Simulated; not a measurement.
Input (CCSD(T)/aug-cc-pVQZ):

Input:
```yaml
crystal:
  periodic: [false, false, false]
  atoms:
    - {symbol: F, position_ang: [-0.00000000, -0.00000000, -0.09245367]}
    - {symbol: H, position_ang: [0.00000000, 0.00000000, 0.83208299]}
basis:
  gaussian:
    orbitals: aug-cc-pVQZ
magnetization: {spin_polarized: true, initial_magnetization: 2}
correlation: {method: ccsd_t, electrons: outside_noble_gas}
```

End of the output:

```
Functional definition: HF
integrals: 0.35 GiB planned
773 factors; integrals over basis functions are off by at most 1.2e-3 eV
mean field: 0.27 GiB planned
mean field evaluation 1: about -2713.2909 eV, gradient 1.7e1 eV
mean field evaluation 2: about -2713.2911 eV, gradient 1.7e1 eV
mean field evaluation 4: about -2714.4963 eV, gradient 1.7e0 eV
mean field evaluation 8: about -2714.5271 eV, gradient 9.3e-4 eV
mean field evaluation 16: about -2714.5261 eV, gradient 2.1e-1 eV
mean field evaluation 32: about -2714.5265 eV, gradient 2.3e-1 eV
mean field evaluation 64: about -2711.1021 eV, gradient 5.0e-2 eV
mean field evaluation 96: about -2711.2187 eV, gradient 2.1e-3 eV
mean field evaluation 128: about -2711.8817 eV, gradient 4.5e0 eV
mean field -2714.52711210 eV, -99.7570313970 hartree, gradient 2.8e-6 eV, S^2 2.004412; 4 other end points of the search recorded, 0 dependent functions left out
determinant -2714.52711210 eV, -99.7570313970 hartree, with singles and doubles -2721.23262289 eV, -100.0034543734 hartree
determinant -2711.21874421 eV, -99.6354511196 hartree, with singles and doubles -2717.84163895 eV, -99.8788380121 hartree
determinant -2711.10210221 eV, -99.6311646051 hartree, with singles and doubles -2717.84534505 eV, -99.8789742087 hartree
1 core orbitals not correlated
reference -2714.52711210 eV, -99.7570313970 hartree; 5, 3 occupied and 120, 122 virtual orbitals, 773 factors
second order -6.33831421 eV of doubles, -0.00000000 eV of singles
coupled cluster: 0.87 GiB planned
cycle   1  -6.63335476 eV  change    -1.2e0 eV  update   2.0e-2
cycle   2  -6.66002140 eV  change   -2.7e-2 eV  update   7.5e-3
cycle   3  -6.66016059 eV  change   -1.4e-4 eV  update   3.4e-3
cycle   4  -6.65997524 eV  change    1.9e-4 eV  update   9.3e-4
cycle   5  -6.66002759 eV  change   -5.2e-5 eV  update   2.4e-4
cycle   6  -6.66000402 eV  change    2.4e-5 eV  update   8.3e-5
cycle   7  -6.66001053 eV  change   -6.5e-6 eV  update   2.8e-5
cycle   8  -6.66001570 eV  change   -5.2e-6 eV  update   1.0e-5
cycle   9  -6.66001614 eV  change   -4.4e-7 eV  update   3.6e-6
perturbative correction -0.14632017 eV, -0.0053771669 hartree
Total energy: -2721.33344840 eV, -100.0071596427 hartree
```
